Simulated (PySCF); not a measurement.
# C3H7FN− (SMILES CN(C)[CH-]F): levels of theory compared

Aim: a comparison of 6 runs (HF/STO-3G, HF/3-21G, B3LYP/6-31G*, PBE0/def2-SVP, SVWN5/6-311G**, r2SCAN/def2-SVPD) of C3H7FN−. Input form: a Python script.

Program for the calculation: PySCF 2.14.0.

### Step 1. The molecule

C3H7FN−: 12 atoms, total charge -1, spin state singlet. SMILES: `CN(C)[CH-]F`. The coordinates come from a GFN2-xTB relaxation. This is one conformer, not always the lowest.

Bond lengths: C1–N2 1.442 Å, N2–C3 1.432 Å, N2–C4 1.469 Å, C4–F5 1.496 Å, C1–H6 1.114 Å, C1–H7 1.102 Å, C1–H8 1.090 Å, C3–H9 1.114 Å, C3–H10 1.089 Å, C3–H11 1.101 Å, C4–H12 1.146 Å. Some angles: C1–N2–C3 111.5°, C1–N2–C4 116.8°, C3–N2–C4 110.6°, N2–C4–F5 103.2°, N2–C1–H6 113.2°, N2–C1–H7 110.9°, N2–C1–H8 108.4°, N2–C3–H9 113.6°, N2–C3–H10 108.6°, N2–C3–H11 110.3°.

### Step 2. Energy and forces at HF/STO-3G (run 1)

File start.xyz:

```xyz
12

C     -1.052630    -0.343420     0.509720
N      0.017560    -0.146330    -0.436970
C      1.270860    -0.598620     0.086560
C      0.153130     1.199280    -1.011690
F     -1.039670     1.308520    -1.907620
H     -0.895290     0.200640     1.469350
H     -1.173970    -1.412110     0.750180
H     -1.978250     0.017460     0.062040
H      1.565220    -0.095550     1.036200
H      2.048050    -0.399540    -0.650400
H      1.231770    -1.679440     0.290720
H     -0.146780     1.949110    -0.198100
```

File run.py:

```python
from pyscf import gto, scf

mol = gto.M(
    atom='start.xyz',
    basis='sto-3g',
    max_memory=1860,
    charge=-1,
    verbose=3,
)

mf = scf.RHF(mol)
mf.conv_tol = 1e-10
mf.kernel()
if not mf.converged:
    mf = mf.newton().run(mf.mo_coeff, mf.mo_occ)

energy = mf.e_tot
print(f'total energy: {energy:.8f} hartree')
grad = mf.nuc_grad_method().kernel()
dip = mf.dip_moment()
pop, q = mf.mulliken_pop()
```

The run is started by

```sh
$ OMP_NUM_THREADS=1 python run.py
```

Output:

```text
converged SCF energy = -267.804699689017
total energy: -267.80469969 hartree
--------------- RHF gradients ---------------
         x                y                z
0 C     0.0162055453     0.0091023679    -0.0325120502
1 N     0.0149637543     0.0055287872     0.0211133031
2 C    -0.0266221243     0.0139234609    -0.0257103540
3 C     0.0337841807    -0.0552029708     0.0585266362
4 F    -0.0426065135     0.0058410794    -0.0354526084
5 H     0.0052538773     0.0072058834     0.0098138156
6 H     0.0027703991    -0.0069565548    -0.0014940072
7 H     0.0005418394     0.0007319950    -0.0022832754
8 H     0.0002104824     0.0070342132     0.0101780771
9 H    -0.0004128848     0.0020251610    -0.0022577438
10 H    -0.0053809521    -0.0041565391    -0.0010940104
11 H     0.0012923963     0.0149231168     0.0011722174
----------------------------------------------

WARN: System has nonzero charge -1; the dipole moment is origin-dependent.
Location of origin: [0. 0. 0.]

Dipole moment(X, Y, Z, Debye):  0.25764, -4.38185,  5.68675
 ** Mulliken pop  **
pop of  0 C 1s            1.99221
pop of  0 C 2s            1.17191
pop of  0 C 2px           0.98592
pop of  0 C 2py           0.97116
pop of  0 C 2pz           0.95479
pop of  1 N 1s            1.99516
pop of  1 N 2s            1.52843
pop of  1 N 2px           0.96209
pop of  1 N 2py           1.42594
pop of  1 N 2pz           1.41260
pop of  2 C 1s            1.99218
pop of  2 C 2s            1.16638
pop of  2 C 2px           0.95819
pop of  2 C 2py           0.96329
pop of  2 C 2pz           0.98203
pop of  3 C 1s            1.99428
pop of  3 C 2s            1.43327
pop of  3 C 2px           1.23758
pop of  3 C 2py           0.65894
pop of  3 C 2pz           0.84685
pop of  4 F 1s            1.99933
pop of  4 F 2s            1.95156
pop of  4 F 2px           1.61303
pop of  4 F 2py           1.97803
pop of  4 F 2pz           1.78213
pop of  5 H 1s            0.99668
pop of  6 H 1s            0.99380
pop of  7 H 1s            0.95533
pop of  8 H 1s            0.99790
pop of  9 H 1s            0.95008
pop of  10 H 1s           0.99497
pop of  11 H 1s           1.15395
 ** Mulliken atomic charges  **
charge of    0C =     -0.07600
charge of    1N =     -0.32422
charge of    2C =     -0.06207
charge of    3C =     -0.17092
charge of    4F =     -0.32408
charge of    5H =      0.00332
charge of    6H =      0.00620
charge of    7H =      0.04467
charge of    8H =      0.00210
charge of    9H =      0.04992
charge of   10H =      0.00503
charge of   11H =     -0.15395
```

It took 2.5 s on 1 thread of Intel Xeon Platinum 8375C at 2.90GHz (Ice Lake), shared host; peak memory 0.12 GiB.

### Step 3. Energy and gradient at HF/3-21G (run 2)

File calc.py:

```python
import pyscf.grad
from pyscf import gto, scf

mol = gto.M(
    atom='''
C       -1.052630      -0.343420       0.509720
N        0.017560      -0.146330      -0.436970
C        1.270860      -0.598620       0.086560
C        0.153130       1.199280      -1.011690
F       -1.039670       1.308520      -1.907620
H       -0.895290       0.200640       1.469350
H       -1.173970      -1.412110       0.750180
H       -1.978250       0.017460       0.062040
H        1.565220      -0.095550       1.036200
H        2.048050      -0.399540      -0.650400
H        1.231770      -1.679440       0.290720
H       -0.146780       1.949110      -0.198100
''',
    charge=-1,
    max_memory=1860,
    basis='3-21g',
    verbose=3,
)

calc0 = scf.RHF(mol)
calc0.conv_tol = 1e-10
calc0.kernel()
if not calc0.converged:
    calc0 = calc0.newton().run(calc0.mo_coeff, calc0.mo_occ)

energy = calc0.e_tot
print('Final energy', energy)
grad = calc0.Gradients().kernel()
calc0.analyze()
```

The run is started by

```sh
$ OMP_NUM_THREADS=1 python calc.py
```

Output:

```text
converged SCF energy = -269.938498070978
Final energy -269.93849807097797
--------------- RHF gradients ---------------
         x                y                z
0 C     0.0160666114     0.0057789770    -0.0095966430
1 N     0.0006221293    -0.0015215033    -0.0054579877
2 C    -0.0171554034     0.0102212136    -0.0048895653
3 C    -0.0007427635    -0.0230529512     0.0099088949
4 F     0.0022675841     0.0005489253    -0.0031497801
5 H     0.0011687952     0.0040939672     0.0078898543
6 H     0.0007290513    -0.0065395795     0.0000357325
7 H    -0.0057920933     0.0008322098    -0.0007467552
8 H     0.0014682574     0.0041994636     0.0069201152
9 H     0.0050716723     0.0004395713    -0.0044263725
10 H    -0.0023323016    -0.0050531109    -0.0011796736
11 H    -0.0013715393     0.0100528170     0.0046921805
----------------------------------------------
**** MO energy ****
MO #1   energy= -25.8132243220485  occ= 2
MO #2   energy= -15.2554586911549  occ= 2
MO #3   energy= -11.0079534267211  occ= 2
MO #4   energy= -11.0073538025033  occ= 2
MO #5   energy= -10.9348064445758  occ= 2
MO #6   energy= -1.23563302462383  occ= 2
MO #7   energy= -1.01795399830723  occ= 2
MO #8   energy= -0.769572305324537 occ= 2
MO #9   energy= -0.695654973979815 occ= 2
MO #10  energy= -0.555957178291689 occ= 2
MO #11  energy= -0.443679060911982 occ= 2
MO #12  energy= -0.428039399781436 occ= 2
MO #13  energy= -0.418988926782916 occ= 2
MO #14  energy= -0.361735054464924 occ= 2
MO #15  energy= -0.351681371315086 occ= 2
MO #16  energy= -0.323599065237908 occ= 2
MO #17  energy= -0.320331126504197 occ= 2
MO #18  energy= -0.292049987685305 occ= 2
MO #19  energy= -0.244139609413348 occ= 2
MO #20  energy= -0.140435135266051 occ= 2
MO #21  energy= -0.0357230304354692 occ= 2
MO #22  energy= 0.431859818156392  occ= 0
MO #23  energy= 0.490652725668856  occ= 0
MO #24  energy= 0.494478153886675  occ= 0
MO #25  energy= 0.50857281227829   occ= 0
MO #26  energy= 0.526464575338874  occ= 0
MO #27  energy= 0.543546129097514  occ= 0
MO #28  energy= 0.558772225733815  occ= 0
MO #29  energy= 0.588645531788268  occ= 0
MO #30  energy= 0.637976053949736  occ= 0
MO #31  energy= 0.680088463085354  occ= 0
MO #32  energy= 0.762501428842003  occ= 0
MO #33  energy= 1.07618240837051   occ= 0
MO #34  energy= 1.13586824613808   occ= 0
MO #35  energy= 1.1714888843065    occ= 0
MO #36  energy= 1.18750178319631   occ= 0
MO #37  energy= 1.20744324679083   occ= 0
MO #38  energy= 1.29266960630846   occ= 0
MO #39  energy= 1.32462520798078   occ= 0
MO #40  energy= 1.35346359821624   occ= 0
MO #41  energy= 1.41851692820867   occ= 0
MO #42  energy= 1.44892105923932   occ= 0
MO #43  energy= 1.46195623675547   occ= 0
MO #44  energy= 1.50118986239494   occ= 0
MO #45  energy= 1.52097462088348   occ= 0
MO #46  energy= 1.53097083793887   occ= 0
MO #47  energy= 1.59230100633093   occ= 0
MO #48  energy= 1.61603720705144   occ= 0
MO #49  energy= 1.81076942828607   occ= 0
MO #50  energy= 1.96365673948715   occ= 0
MO #51  energy= 2.0287086715853    occ= 0
MO #52  energy= 2.08692445664572   occ= 0
MO #53  energy= 2.36239911472284   occ= 0
MO #54  energy= 2.39218673210997   occ= 0
MO #55  energy= 2.64197479584381   occ= 0
MO #56  energy= 2.67505537528361   occ= 0
MO #57  energy= 2.76000183473261   occ= 0
MO #58  energy= 3.27428762346939   occ= 0
MO #59  energy= 4.30333169412567   occ= 0
 ** Mulliken atomic charges  **
charge of    0C =     -0.13505
charge of    1N =     -0.29611
charge of    2C =     -0.11671
charge of    3C =     -0.23303
charge of    4F =     -0.45231
charge of    5H =      0.02238
charge of    6H =      0.03979
charge of    7H =      0.08528
charge of    8H =      0.01957
charge of    9H =      0.08833
charge of   10H =      0.03732
charge of   11H =     -0.05947

WARN: System has nonzero charge -1; the dipole moment is origin-dependent.
Location of origin: [0. 0. 0.]

Dipole moment(X, Y, Z, Debye):  0.45070, -4.44745,  6.28886
```

Run time: 2.3 s. Hardware: 1 thread of Intel Xeon Platinum 8375C at 2.90GHz (Ice Lake), shared host; peak memory 0.13 GiB.

### Step 4. Energy and forces at B3LYP/6-31G(d) (spherical functions) (run 3)

File job.py:

```python
from pyscf import gto, dft

mol = gto.M(
    atom='''
C     -1.989182    -0.648970     0.963231
N      0.033184    -0.276524    -0.825754
C      2.401577    -1.131228     0.163575
C      0.289374     2.266311    -1.911817
F     -1.964692     2.472744    -3.604879
H     -1.691853     0.379155     2.776669
H     -2.218482    -2.668501     1.417635
H     -3.738351     0.032995     0.117239
H      2.957837    -0.180563     1.958134
H      3.870254    -0.755021    -1.229078
H      2.327708    -3.173682     0.549381
H     -0.277374     3.683284    -0.374355
''',
    max_memory=1860,
    basis='6-31g*',
    charge=-1,
    verbose=3,
    unit='bohr',
)

mf = dft.RKS(mol)
mf.xc = 'b3lyp'
mf.conv_tol = 1e-10
mf.grids.level = 5
mf.kernel()
if not mf.converged:
    mf = mf.newton().run(mf.mo_coeff, mf.mo_occ)

e_final = mf.e_tot
print(f'total energy: {e_final:.8f} hartree')
grad = mf.nuc_grad_method().kernel()
mf.analyze()
```

The run is started by

```sh
$ OMP_NUM_THREADS=1 python job.py
```

Output:

```text
converged SCF energy = -273.01365904226
[... 13 lines left out ...]
MO #4   energy= -10.0096516662485  occ= 2
[... 7 lines left out ...]
MO #12  energy= -0.261006024469894 occ= 2
[... 7 lines left out ...]
MO #20  energy= -0.00791868410545771 occ= 2
[... 7 lines left out ...]
MO #28  energy= 0.363173186929175  occ= 0
[... 7 lines left out ...]
MO #36  energy= 0.770336733167974  occ= 0
[... 7 lines left out ...]
MO #44  energy= 1.02111385508044   occ= 0
[... 7 lines left out ...]
MO #52  energy= 1.22061453863181   occ= 0
[... 7 lines left out ...]
MO #60  energy= 1.70281896301818   occ= 0
[... 7 lines left out ...]
MO #68  energy= 2.22523340900715   occ= 0
[... 7 lines left out ...]
MO #76  energy= 2.45005931829079   occ= 0
[... 7 lines left out ...]
MO #84  energy= 3.29407697981729   occ= 0
[... 14 lines left out ...]
WARN: System has nonzero charge -1; the dipole moment is origin-dependent.
Location of origin: [0. 0. 0.]

Dipole moment(X, Y, Z, Debye):  0.19686, -4.19386,  5.33593
```

It took 35 s on 1 thread of Intel Xeon Platinum 8375C at 2.90GHz (Ice Lake), shared host; peak memory 0.86 GiB.

Runs 4 to 5 aren't shown in full; the table further down has their settings and results.

### Step 5. Energy and gradient at r2SCAN/def2-SVPD (run 6)

File input.py:

```python
import pyscf.grad
from pyscf import gto, dft

mol = gto.M(
    atom='''
C     -1.989182    -0.648970     0.963231
N      0.033184    -0.276524    -0.825754
C      2.401577    -1.131228     0.163575
C      0.289374     2.266311    -1.911817
F     -1.964692     2.472744    -3.604879
H     -1.691853     0.379155     2.776669
H     -2.218482    -2.668501     1.417635
H     -3.738351     0.032995     0.117239
H      2.957837    -0.180563     1.958134
H      3.870254    -0.755021    -1.229078
H      2.327708    -3.173682     0.549381
H     -0.277374     3.683284    -0.374355
''',
    max_memory=1860,
    charge=-1,
    spin=0,
    basis='def2-svpd',
    unit='bohr',
    verbose=4,
)

mf = dft.RKS(mol, xc='r2scan')
mf.grids.level = 5
mf.conv_tol = 1e-10
mf.kernel()
if not mf.converged:
    mf = mf.newton().run(mf.mo_coeff, mf.mo_occ)

etot = mf.e_tot
print(f'total energy: {etot:.8f} hartree')
grad = mf.Gradients().kernel()
mf.analyze()
```

The run is started by

```sh
$ OMP_NUM_THREADS=1 python input.py
```

Output:

```text
PySCF version 2.14.0

[... 90 lines left out ...]
total energy: -272.71121503 hartree
[... 29 lines left out ...]
MO #9   energy= -0.440614142151286 occ= 2
[... 14 lines left out ...]
MO #24  energy= 0.231913498258956  occ= 0
[... 14 lines left out ...]
MO #39  energy= 0.388746770147382  occ= 0
[... 14 lines left out ...]
MO #54  energy= 0.54499203537271   occ= 0
[... 14 lines left out ...]
MO #69  energy= 0.70094635111579   occ= 0
[... 14 lines left out ...]
MO #84  energy= 0.995084024730349  occ= 0
[... 14 lines left out ...]
MO #99  energy= 1.28925989963083   occ= 0
[... 14 lines left out ...]
MO #114 energy= 1.90187165045114   occ= 0
[... 14 lines left out ...]
MO #129 energy= 2.31962941370185   occ= 0
[... 14 lines left out ...]
MO #144 energy= 2.95184850089462   occ= 0
[... 14 lines left out ...]
MO #159 energy= 4.06113575515001   occ= 0
[... 139 lines left out ...]
pop of  9 H 2px           0.00062
pop of  9 H 2py           0.00276
pop of  9 H 2pz           0.00175
pop of  9 H 3px           0.00091
pop of  9 H 3py           0.00319
pop of  9 H 3pz           0.00206
pop of  10 H 1s           0.93546
pop of  10 H 2s           0.00455
pop of  10 H 2px          0.00056
pop of  10 H 2py          0.00088
pop of  10 H 2pz          0.00021
pop of  10 H 3px          0.00069
pop of  10 H 3py          0.00068
pop of  10 H 3pz          0.00066
pop of  11 H 1s           1.00538
pop of  11 H 2s           0.00426
pop of  11 H 2px          0.00497
pop of  11 H 2py          0.00103
pop of  11 H 2pz          0.00423
pop of  11 H 3px          0.00399
pop of  11 H 3py          0.00106
pop of  11 H 3pz          0.00520
 ** Mulliken atomic charges  **
charge of    0C =     -0.21568
charge of    1N =     -0.20016
charge of    2C =     -0.19693
charge of    3C =     -0.28989
charge of    4F =     -0.44030
charge of    5H =      0.03189
charge of    6H =      0.05653
charge of    7H =      0.10170
charge of    8H =      0.03229
charge of    9H =      0.09436
charge of   10H =      0.05631
charge of   11H =     -0.03012

WARN: System has nonzero charge -1; the dipole moment is origin-dependent.
Location of origin: [0. 0. 0.]

Dipole moment(X, Y, Z, Debye): -0.00553, -4.54854,  5.77467
```

Run time: 2.3 min. Hardware: 1 thread of Intel Xeon Platinum 8375C at 2.90GHz (Ice Lake), shared host; peak memory 2 GiB.

### Step 6. Overview of the runs

| run | level | integration grid | energy (Eh) | HOMO energy (eV) | LUMO energy (eV) | HOMO–LUMO gap (eV) | wall time |
| --- | --- | --- | --- | --- | --- | --- | --- |
| 1 | HF/STO-3G | – | -267.804700 | 2.90 | 22.64 | 19.75 | 2.5 s |
| 2 | HF/3-21G | – | -269.938498 | -0.97 | 11.75 | 12.72 | 2.3 s |
| 3 | B3LYP/6-31G* (spherical functions) | 5 | -273.013659 | 2.44 | 7.12 | 4.69 | 35 s |
| 4 | PBE0/def2-SVP | 5 | -272.520944 | 1.80 | 6.13 | 4.33 | 40 s |
| 5 | SVWN5/6-311G** | 5 | -270.923218 | 2.65 | 4.63 | 1.98 | 47 s |
| 6 | r2SCAN/def2-SVPD | 5 | -272.711215 | 2.04 | 4.53 | 2.49 | 2.3 min |

### Step 7. Results

| quantity | value |
| --- | --- |
| run 6: total energy | -272.71122 Eh |
| run 6: HOMO energy | 2.04 eV |
| run 6: LUMO energy | 4.53 eV |
| run 6: HOMO–LUMO gap (to an unbound level, set by the basis) | 2.49 eV |
| run 6: largest force on an atom | 0.729 eV/Å |

**Reading.** The HOMO–LUMO gap runs from 1.98 eV (SVWN5/6-311G**) to 19.75 eV (HF/STO-3G). The two ends differ in method and basis. The empty levels of an anion lie above zero and hang on the basis. Totals of different functionals can't be ranked against each other. In runs 1, 3, 4, 5, 6 the HOMO lies above zero, so the outermost electron may be held by the basis alone. In run 1 the basis is minimal, so the values are rough. All runs together took 4.4 min, the longest 2.3 min.
